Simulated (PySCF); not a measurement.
Geometries of 2 isomers of C3H4O2, from PBE0-D3(BJ)/def2-SVP geometry optimisation, gas phase in PySCF. One conformer each, no zero-point energy, no frequencies.

Task: Which isomer lies lower at this level?
A.
```xyz
9
angstrom
O     -1.296   -1.298    0.650
C     -1.240   -0.215    0.136
C      0.040    0.528   -0.147
C      1.295   -0.292    0.028
O      2.260   -0.177   -0.676
H     -2.173    0.331   -0.163
H      0.025    0.991   -1.147
H      0.080    1.370    0.573
H      1.271   -1.015    0.879
```
B.
```xyz
9
angstrom
O      1.934   -0.677   -1.147
C      0.910   -0.449   -0.595
C      0.275    0.701    0.174
C     -0.901   -0.268    0.287
O     -0.168   -1.267   -0.458
H      0.797    0.958    1.106
H      0.115    1.609   -0.424
H     -1.821    0.020   -0.241
H     -1.142   -0.627    1.298
```

Result: B. That is β–propiolactone (`O=C1CCO1`), 12.3 kcal/mol below the other.

```tsv
SMILES	atoms numbered as above	E (Eh)	relative (kcal/mol)	relative (kJ/mol)	dipole (D)
O=C1CCO1	[O:1]=[C:2]1[CH2:3][CH2:4][O:5]1	-266.66816	0.0	0.0	4.08
O=CCC=O	[O:1]=[CH:2][CH2:3][CH:4]=[O:5]	-266.64861	12.3	51.3	2.88
```

As drawn, the lower has a four-membered ring and a C(=O)–O unit, which the higher lacks.

Timing: of two timed runs behind this (PBE0-D3(BJ)/def2-SVP geometry optimisation; inputs of 9 atoms), the shorter took 30 s of wall time and the longer 71 s, on one thread (processor not recorded).
